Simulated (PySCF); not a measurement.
# OF2 (oxygen difluoride) at 6 levels

Wanted: a comparison of 6 runs (HF/3-21G, B3LYP/6-31G*, B2PLYP/cc-pVTZ, BHLYP/cc-pVTZ, M06-2X/cc-pVTZ, wB97X/cc-pVTZ) of OF2 (oxygen difluoride). The job is set up through a Python script.

The calculation is run with PySCF 2.14.0.

1 further run of the same task is left out (set aside as unsound or not needed).

## 1. Starting point

OF2 has 3 atoms, charge 0, and is taken as a singlet. As SMILES, `FOF`. The shape is that of a GFN2-xTB optimisation.

Bond lengths: F1–O2 1.366 Å, O2–F3 1.366 Å. Angles: F1–O2–F3 106.0°.

## 2. A single-point energy at HF/3-21G (run 1)

The input, mol.xyz:

```xyz
3
F2O
F      0.956190    -0.330530     0.490900
O      0.000730     0.544900     0.060070
F     -0.956920    -0.214370    -0.550970
```

The input, calc.py:

```python
from pyscf import gto

system = gto.M(
    atom='mol.xyz',
    basis='3-21g',
    max_memory=1860,
    charge=0,
    verbose=3,
)

hf = system.RHF()
hf.conv_tol = 1e-10
hf.kernel()
if not hf.converged:
    hf = hf.newton().run(hf.mo_coeff, hf.mo_occ)

etot = hf.e_tot
print('E(%s) = %.9f' % ('HF', etot))
```

Run with:

```bash
$ OMP_NUM_THREADS=1 python calc.py
```

Log:

```text
converged SCF energy = -272.003631736126
E(HF) = -272.003631736
```

Run time: 0.62 s. Hardware: 1 thread of Arm Neoverse V2, shared host; peak memory 0.12 GiB.

## 3. The energy at B3LYP/6-31G(d) (spherical functions) (run 2)

The input, job.py:

```python
from pyscf import gto, dft

mol = gto.M(
    atom='''
F      1.806937    -0.624611     0.927667
O      0.001380     1.029712     0.113516
F     -1.808317    -0.405101    -1.041182
''',
    max_memory=1860,
    unit='bohr',
    verbose=3,
    basis='6-31g*',
    charge=0,
)

mf = dft.RKS(mol)
mf.xc = 'b3lyp'
mf.grids.level = 5
mf.conv_tol = 1e-10
mf.kernel()
if not mf.converged:
    mf = mf.newton().run(mf.mo_coeff, mf.mo_occ)

e_tot = mf.e_tot
print('E(%s) = %.9f' % ('B3LYP', e_tot))
```

Run with:

```bash
$ OMP_NUM_THREADS=1 python job.py
```

Log:

```text
converged SCF energy = -274.642341544034
E(B3LYP) = -274.642341544
```

Run time: 3.6 s. Hardware: 1 thread of Arm Neoverse V2, shared host; peak memory 0.25 GiB.

Runs 3 to 5 aren't shown in full; the table further down has their settings and results.

## 4. The energy at wB97X/cc-pVTZ (run 6)

The input, run.py:

```python
# oxygen difluoride
from pyscf import gto, dft

mol = gto.M(
    atom='''
F        0.956190      -0.330530       0.490900
O        0.000730       0.544900       0.060070
F       -0.956920      -0.214370      -0.550970
''',
    max_memory=1860,
    charge=0,
    verbose=3,
    basis='cc-pvtz',
    spin=0,
)

mf = dft.RKS(mol)
mf.xc = 'wb97x'
mf.grids.level = 5
mf.conv_tol = 1e-10
mf.kernel()
if not mf.converged:
    mf = mf.newton().run(mf.mo_coeff, mf.mo_occ)

energy = mf.e_tot
print('E = %.10f Eh' % energy)
```

Run with:

```bash
$ OMP_NUM_THREADS=1 python run.py
```

Log:

```text
converged SCF energy = -274.70072299223
E = -274.7007229922 Eh
```

Wall time 12 s (1 thread of Arm Neoverse V2, shared host); peak memory 0.43 GiB.

## 5. The series

| run | level | integration grid | frozen core orbitals | energy (Eh) | dipole moment (D) | HOMO energy (eV) | LUMO energy (eV) | wall time |
| --- | --- | --- | --- | --- | --- | --- | --- | --- |
| 1 | HF/3-21G | – | – | -272.003632 | 0.17 | -15.17 | 4.74 | 0.62 s |
| 2 | B3LYP/6-31G* (spherical functions) | 5 | – | -274.642342 | 0.12 | -8.66 | -1.55 | 3.6 s |
| 3 | B2PLYP/cc-pVTZ | 5 | 3 | -274.614081 | 0.26 | -11.74 | 0.58 | 8.7 s |
| 4 | BHLYP/cc-pVTZ | 5 | – | -274.640078 | 0.26 | -11.74 | 0.10 | 8.7 s |
| 5 | M06-2X/cc-pVTZ | 5 | – | -274.666642 | 0.24 | -11.72 | 0.04 | 18 s |
| 6 | wB97X/cc-pVTZ | 5 | – | -274.700723 | 0.22 | -12.01 | 0.99 | 12 s |

## 6. Results

| quantity | value |
| --- | --- |
| run 6: total energy | -274.70072 Eh |
| run 6: dipole moment | 0.22 D |
| run 6: HOMO energy | -12.01 eV |
| run 6: LUMO energy | 0.99 eV |
| run 6: HOMO–LUMO gap | 12.99 eV |

The dipole moment (its size) runs from 0.12 D (B3LYP/6-31G*) to 0.26 D (B2PLYP/cc-pVTZ). The two ends differ in method and basis. A double hybrid's value is that of its SCF part. The HOMO–LUMO gap runs from 7.12 eV (B3LYP/6-31G*) to 19.91 eV (HF/3-21G). Totals of different functionals can't be ranked against each other. All runs together took 51 s, the longest 18 s.
